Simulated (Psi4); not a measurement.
**SiH2F2 (SiF2H2): FNO-CCSD/6-31++G(d,p) (Cholesky decomposition, Cholesky for correlation, Cartesian functions, occ tolerance 1e-06)**

Aim: the energy difference between two shapes of SiH2F2 (SiF2H2) at FNO-CCSD/6-31++G** (Cholesky decomposition, Cholesky for correlation, Cartesian functions, occ tolerance 1e-06), from 2 runs. 

The calculation is run with Psi4 1.11.

2 further runs of the same task are left out: 2 set aside as unsound or not needed.

## Step 1: The molecule

SiH2F2: 5 atoms, total charge 0, spin state singlet. As SMILES, `[H][Si]([H])(F)F`. The shape is that of a GFN2-xTB optimisation.

Bond lengths: Si1–F2 1.594 Å, Si1–F3 1.594 Å, Si1–H4 1.442 Å, Si1–H5 1.443 Å. Angles: F2–Si1–F3 103.0°, F2–Si1–H4 107.9°, F2–Si1–H5 107.9°, F3–Si1–H4 107.9°, F3–Si1–H5 108.0°, H4–Si1–H5 120.8°.

## Step 2: A single-point energy at FNO-CCSD/6-31++G(d,p) (Cholesky decomposition, Cholesky for correlation, Cartesian functions, occ tolerance 1e-06)

File f2h2si.json:

```json
{
  "schema_name": "qcschema_input",
  "schema_version": 1,
  "molecule": {
    "schema_name": "qcschema_molecule",
    "schema_version": 2,
    "symbols": ["Si", "F", "F", "H", "H"],
    "geometry": [-0.17264538, 0.00105825, -0.12149049, 0.01746107, -0.03560244, 2.88466693, 2.71368451, 0.02008779, -0.98216626, -1.28527833, 2.37689752, -0.86084584, -1.27318408, -2.36244111, -0.92014544],
    "molecular_charge": 0,
    "molecular_multiplicity": 1,
    "fix_symmetry": "c1",
    "fix_com": true,
    "fix_orientation": true
  },
  "driver": "energy",
  "model": {
    "method": "fno-ccsd",
    "basis": "6-31++G**"
  },
  "keywords": {
    "reference": "rhf",
    "scf_type": "cd",
    "cc_type": "cd",
    "occ_tolerance": 1e-06
  }
}
```

Launch:

```bash
psi4 --qcschema f2h2si.json -n 1 --memory 1600MB
```

stdout:

```text
[...]
  Running in c1 symmetry.
[...]
  Nuclear repulsion =  119.076698482897328
[...]
  Multiplicity = 1
[...]
  Nalpha       = 17
  Nbeta        = 17
[...]
    Number of basis functions: 73
[...]
   @RHF iter   1:  -489.02705629529413   -7.57827e-01   5.72596e-03 DIIS/ADIIS
[...]
   @RHF iter  10:  -489.09354789945399   -1.76215e-12   3.66130e-09 DIIS
[...]
    Orbital Energies [Eh]
    ---------------------
    Doubly Occupied:
       1A    -68.863548     2A    -26.310825     3A    -26.310636
       4A     -6.211547     5A     -4.319564     6A     -4.318479
       7A     -4.316909     8A     -1.611707     9A     -1.590258
      10A     -0.807977    11A     -0.716236    12A     -0.702927
      13A     -0.698768    14A     -0.660848    15A     -0.641149
      16A     -0.603498    17A     -0.515895
[...]
  @RHF Final Energy:  -489.09354789945399
   => Energetics <=
    Nuclear Repulsion Energy =            119.0766984828973278
    One-Electron Energy =                -917.9389493903695438
    Two-Electron Energy =                 309.7687030080182353
    Total Energy =                       -489.0935478994539949
[...]
 Multipole Moments:
 ------------------------------------------------------------------------------------
     Multipole            Electronic (a.u.)      Nuclear  (a.u.)        Total (a.u.)
 ------------------------------------------------------------------------------------
 L = 1.  Multiply by 2.5417464519 to convert [e a0] to [Debye]
 Dipole X            :        -20.3915635           19.6048125           -0.7867510
 Dipole Y            :          0.1148977           -0.1103599            0.0045378
 Dipole Z            :        -14.1911320           13.6406479           -0.5504841
 Magnitude           :                                                    0.9602242
[...]
      * MP2 total energy:                  -489.560922612312
[...]
      * CCSD total energy:                 -489.574250244715
[...]
```

The result, in JSON:

```text
{
 "driver": "energy",
 "model": {
  "method": "fno-ccsd",
  "basis": "6-31++G**"
 },
 "success": true,
 "return_result": -489.57425024471536,
 "properties": {
  "calcinfo_nbasis": 73,
  "calcinfo_nmo": 73,
  "calcinfo_nalpha": 17,
  "calcinfo_nbeta": 17,
  "calcinfo_natom": 5,
  "nuclear_repulsion_energy": 119.07669848289733,
  "return_energy": -489.57425024471536,
  "scf_one_electron_energy": -917.9389493903695,
  "scf_two_electron_energy": 309.76870300801824,
  "scf_dipole_moment": [-0.7867510309684569, 0.004537773834925318, -0.5504840879292345],
  "scf_total_energy": -489.093547899454,
  "scf_iterations": 10,
  "mp2_same_spin_correlation_energy": -0.12175788308227913,
  "mp2_opposite_spin_correlation_energy": -0.34561682977531744,
  "mp2_singles_energy": 0.0,
  "mp2_doubles_energy": -0.4673747128575966,
  "mp2_correlation_energy": -0.4673747128575966,
  "mp2_total_energy": -489.5609226123116,
  "ccsd_same_spin_correlation_energy": -0.10830129312621081,
  "ccsd_opposite_spin_correlation_energy": -0.3724010521351382,
  "ccsd_singles_energy": 0.0,
  "ccsd_doubles_energy": -0.48070234526134903,
  "ccsd_correlation_energy": -0.48070234526134903,
  "ccsd_total_energy": -489.57425024471536,
  "ccsd_iterations": 14
 }
}
```

It took 10 s on 1 thread of Intel Xeon Platinum 8259CL at 2.50GHz (Skylake/Cascade Lake), shared host; peak memory 0.24 GiB.

## Step 3: The distorted shape, same level

File calc.inp:

```
memory 1600 mb

molecule {
  0 1
  Si    -0.20342524    -0.01973252    -0.15237429
  F     -0.00014551    -0.08243363     2.88465370
  F      2.67070647     0.01785413    -0.93997245
  H     -1.28744017     2.35831206    -0.85407873
  H     -1.32880817    -2.34066013    -0.89220206
  units bohr
  symmetry c1
  no_reorient
  no_com
}

set {
  basis 6-31++G**
  reference rhf
  scf_type cd
  cc_type cd
  occ_tolerance 1e-06
}

energy_value, wavefunction = energy("fno-ccsd", return_wfn=True)
```

Launch:

```bash
psi4 -n 1 calc.inp calc.out
```

calc.out:

```text
[...]
  Running in c1 symmetry.
[...]
  Nuclear repulsion =  119.417106426339188
[...]
  Multiplicity = 1
[...]
  Nalpha       = 17
  Nbeta        = 17
[...]
    Number of basis functions: 73
[...]
   @RHF iter   1:  -489.02463306597230   -7.43864e-01   5.74100e-03 DIIS/ADIIS
[...]
   @RHF iter  10:  -489.09156085370068   -4.26326e-12   3.50071e-09 DIIS
[...]
    Orbital Energies [Eh]
    ---------------------
    Doubly Occupied:
       1A    -68.860370     2A    -26.313567     3A    -26.302927
       4A     -6.209431     5A     -4.317359     6A     -4.316238
       7A     -4.314807     8A     -1.613346     9A     -1.584503
      10A     -0.808506    11A     -0.713627    12A     -0.703313
      13A     -0.699121    14A     -0.657128    15A     -0.636993
      16A     -0.605816    17A     -0.519630
[...]
  @RHF Final Energy:  -489.09156085370068
   => Energetics <=
    Nuclear Repulsion Energy =            119.4171064263391884
    One-Electron Energy =                -918.6639717056990548
    Two-Electron Energy =                 310.1553044256592102
    Total Energy =                       -489.0915608537006847
[...]
 Multipole Moments:
 ------------------------------------------------------------------------------------
     Multipole            Electronic (a.u.)      Nuclear  (a.u.)        Total (a.u.)
 ------------------------------------------------------------------------------------
 L = 1.  Multiply by 2.5417464519 to convert [e a0] to [Debye]
 Dipole X            :        -19.3461297           18.5708469           -0.7752828
 Dipole Y            :          0.8327961           -0.8398188           -0.0070228
 Dipole Z            :        -14.2808826           13.6226104           -0.6582722
 Magnitude           :                                                    1.0170718
[...]
      * MP2 total energy:                  -489.558874042979
[...]
      * CCSD total energy:                 -489.572211133755
[...]
```

Wall time 11 s (1 thread of Intel Xeon Platinum 8259CL at 2.50GHz (Skylake/Cascade Lake), shared host); peak memory 0.24 GiB.

## Step 4: Outcome

Level: FNO-CCSD/6-31++G** (Cholesky decomposition, Cholesky for correlation, Cartesian functions, occ tolerance 1e-06).

```
                                              quantity          value
                             first shape: total energy  -489.57425 Eh
      first shape: HOMO energy (Hartree–Fock orbitals)      -14.04 eV
      first shape: LUMO energy (Hartree–Fock orbitals)        1.70 eV
    first shape: HOMO–LUMO gap (Hartree–Fock orbitals)       15.74 eV
                       first shape: correlation energy     -480.7 mEh
                            first shape: T1 diagnostic          0.011
                         distorted shape: total energy  -489.57221 Eh
  distorted shape: HOMO energy (Hartree–Fock orbitals)      -14.14 eV
  distorted shape: LUMO energy (Hartree–Fock orbitals)        1.67 eV
distorted shape: HOMO–LUMO gap (Hartree–Fock orbitals)       15.81 eV
                   distorted shape: correlation energy     -480.7 mEh
                        distorted shape: T1 diagnostic          0.011
                energy change with the atoms displaced       0.055 eV
```

What this shows: With the atoms displaced the energy rises by 0.06 eV (1.3 kcal/mol). The first shape isn't relaxed at this level, so the change isn't measured from a minimum.
